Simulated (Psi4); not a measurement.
**CCSD/def2-TZVPP run of BHF2 (SMILES FBF)**

What is the vertical singlet–triplet gap of BHF2 at CCSD/def2-TZVPP? 

Program for the calculation: Psi4 1.11.

1 further run of the same task is left out (set aside as unsound or not needed).

## Step 1: The structure to begin with

BHF2: 4 atoms, total charge 0, spin state singlet. SMILES: `FBF`. The coordinates come from a PBE0-D4/def2-TZVP relaxation.

Bond lengths: F1–B2 1.313 Å, B2–F3 1.313 Å, B2–H4 1.191 Å. Angles: F1–B2–F3 118.1°, F1–B2–H4 121.0°, F3–B2–H4 121.0°.

## Step 2: The energy at CCSD/def2-TZVPP

run.py reads:

```python
import psi4

psi4.set_memory(1600000000)
psi4.set_num_threads(1)
psi4.set_output_file('bf2h.out', False)

m = psi4.geometry("""
0 1
F      1.154300     0.456900    -0.361900
B     -0.001900    -0.031000     0.025200
F     -1.095400     0.528700    -0.438900
H     -0.057000    -0.954600     0.775600
symmetry c1
no_reorient
no_com
""")

psi4.set_options({
    'reference': 'rhf',
    'puream': True,
    'e_convergence': 1e-09,
    'd_convergence': 1e-08,
    'scf_type': 'pk',
    'num_frozen_docc': 3,
})

energy_value = psi4.energy("ccsd/def2-TZVPP", molecule=m)
print(f'total energy {energy_value:.8f} hartree = {energy_value * 27.211386:.5f} eV')
```

On the command line:

```
$ python run.py
```

bf2h.out:

```text
[...]
  Running in c1 symmetry.
[...]
  Nuclear repulsion =   61.888554759542060
[...]
  Multiplicity = 1
[...]
  Nalpha       = 12
  Nbeta        = 12
[...]
    Number of basis functions: 107
[...]
   @RHF iter   1:  -224.32044943575096   -9.04759e-01   3.59057e-03 ADIIS/DIIS
[...]
   @RHF iter  10:  -224.36609997573328   -1.39266e-12   5.33318e-09 DIIS
[...]
    Orbital Energies [Eh]
    ---------------------
    Doubly Occupied:
       1A    -26.320416     2A    -26.320375     3A     -7.719636
       4A     -1.653361     5A     -1.621664     6A     -0.830794
       7A     -0.768878     8A     -0.749681     9A     -0.720018
      10A     -0.666327    11A     -0.659728    12A     -0.559724
[...]
  @RHF Final Energy:  -224.36609997573328
   => Energetics <=
    Nuclear Repulsion Energy =             61.8885547595420604
    One-Electron Energy =                -435.3281045480936768
    Two-Electron Energy =                 149.0734498128183532
    Total Energy =                       -224.3660999757332775
[...]
 Multipole Moments:
 ------------------------------------------------------------------------------------
     Multipole            Electronic (a.u.)      Nuclear  (a.u.)        Total (a.u.)
 ------------------------------------------------------------------------------------
 L = 1.  Multiply by 2.5417464519 to convert [e a0] to [Debye]
 Dipole X            :         -0.8970316            0.8760770           -0.0209546
 Dipole Y            :        -15.0125788           14.6657865           -0.3467923
 Dipole Z            :         12.1976499          -11.9158571            0.2817929
 Magnitude           :                                                    0.4473379
[...]
      * MP2 total energy                      = -224.961621370881488
[...]
      * CCSD total energy                     = -224.969407164122657
```

The script printed:

```text
total energy -224.96940716 hartree = -6121.72938 eV
```

Run time: 44 s. Hardware: 1 thread of AMD EPYC 7R43 (Zen 3), shared host; peak memory 1.4 GiB.

## Step 3: The triplet, same level

calc.in reads:

```
memory 1.6 GB

molecule {
  0 3
  F      2.18131087     0.86341587    -0.68389188
  B     -0.00359048    -0.05858151     0.04762110
  F     -2.07000600     0.99909820    -0.82940080
  H     -0.10771439    -1.80393256     1.46567158
  units bohr
  symmetry c1
  no_reorient
  no_com
}

set basis def2-TZVPP
set reference uhf
set puream true
set e_convergence 1e-09
set d_convergence 1e-08
set scf_type pk
set num_frozen_docc 3
set maxiter 100

energy("ccsd")
```

On the command line:

```
$ psi4 -n 1 calc.in calc.out
```

calc.out:

```text
[...]
  Running in c1 symmetry.
[...]
  Nuclear repulsion =   61.888554693034997
[...]
  Multiplicity = 3
[...]
  Nalpha       = 13
  Nbeta        = 11
[...]
    Number of basis functions: 107
[...]
   @UHF iter   1:  -224.00204217572139   -5.86351e-01   3.57351e-03 ADIIS/DIIS
[...]
   @UHF iter  14:  -224.06936185905988   -3.58114e-12   5.02910e-09 DIIS
[...]
   @S^2 Observed:                2.005456642E+00
[...]
    Orbital Energies [Eh]
    ---------------------
    Alpha Occupied:
       1A    -26.308741     2A    -26.308718     3A     -7.710567
       4A     -1.645045     5A     -1.614680     6A     -0.902171
       7A     -0.791121     8A     -0.758807     9A     -0.739420
      10A     -0.685103    11A     -0.666729    12A     -0.650420
      13A     -0.252129
    Alpha Virtual:
      14A      0.107612    15A      0.137405    16A      0.148172
      17A      0.200131    18A      0.230559    19A      0.417644
      20A      0.427477    21A      0.523932    22A      0.570296
      23A      0.583040    24A      0.585011    25A      0.654741
[...]
  @UHF Final Energy:  -224.06936185905988
   => Energetics <=
    Nuclear Repulsion Energy =             61.8885546930349975
    One-Electron Energy =                -435.2240247379982634
    Two-Electron Energy =                 149.2661081859033629
    Total Energy =                       -224.0693618590598817
  UHF NO Occupations:
  HONO-2 :   11  A 1.9990741
  HONO-1 :   12  A 1.0000000
[...]
 Multipole Moments:
 ------------------------------------------------------------------------------------
     Multipole            Electronic (a.u.)      Nuclear  (a.u.)        Total (a.u.)
 ------------------------------------------------------------------------------------
 L = 1.  Multiply by 2.5417464519 to convert [e a0] to [Debye]
 Dipole X            :         -0.9326579            0.8760770           -0.0565808
 Dipole Y            :        -15.6103870           14.6657865           -0.9446005
 Dipole Z            :         12.6832638          -11.9158570            0.7674067
 Magnitude           :                                                    1.2183532
[...]
      * MP2 total energy                      = -224.652299519296378
[...]
      * CCSD total energy                     = -224.661335352384640
[...]
```

Wall time 2.7 min (1 thread of AMD EPYC 7R43 (Zen 3), shared host); peak memory 1.5 GiB.

## Step 4: Outcome

Level: CCSD/def2-TZVPP, 3 core orbitals frozen.

| quantity | value |
| --- | --- |
| singlet: total energy | -224.96941 Eh |
| singlet: HOMO energy (Hartree–Fock orbitals) | -15.23 eV |
| singlet: LUMO energy (Hartree–Fock orbitals) | 2.88 eV |
| singlet: HOMO–LUMO gap (Hartree–Fock orbitals) | 18.12 eV |
| singlet: correlation energy (3 core orbitals frozen) | -603.3 mEh |
| singlet: T1 diagnostic | 0.013 |
| triplet: total energy | -224.66134 Eh |
| triplet: HOMO energy (Hartree–Fock orbitals) (highest over α and β) | -6.86 eV |
| triplet: LUMO energy (Hartree–Fock orbitals) (lowest over α and β) | -3.72 eV |
| triplet: correlation energy (3 core orbitals frozen) | -592.0 mEh |
| triplet: ⟨S²⟩ of the reference determinant | 2.005 |
| triplet: T1 diagnostic | 0.044 |
| vertical energy of the triplet above the singlet | 8.383 eV |

In words: At this shape the triplet lies 8.38 eV (193 kcal/mol) above the singlet.
